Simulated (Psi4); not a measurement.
Pair of molecules, SMILES N with SMILES N (the first has 4 atoms); geometry from B3LYP-D3(BJ)/def2-TZVP, rigid monomers moved along the line of their centres of mass till H2···N5 is 4.03 Å.
(charge 0, multiplicity 1):
```xyz
8

N     -0.20289    -0.03620     0.25073
H      0.01979     0.13166     1.23083
H      0.61316    -0.45502    -0.18130
H     -0.33971     0.86602    -0.19109
N     -0.05476     0.10601     5.25585
H     -0.87731    -0.48420     5.19892
H      0.64488    -0.39552     5.79082
H     -0.30787     0.93312     5.78412
```

The numbers are results of SAPT0/jun-cc-pV(D+d)Z (Psi4 1.11), not measurements.

Give the four SAPT terms and the total, and say what mostly holds the pair together.

electrostatics -0.71, exchange 0.01, induction -0.03, dispersion -0.06, total -0.78 kcal/mol; the largest attraction is electrostatics.
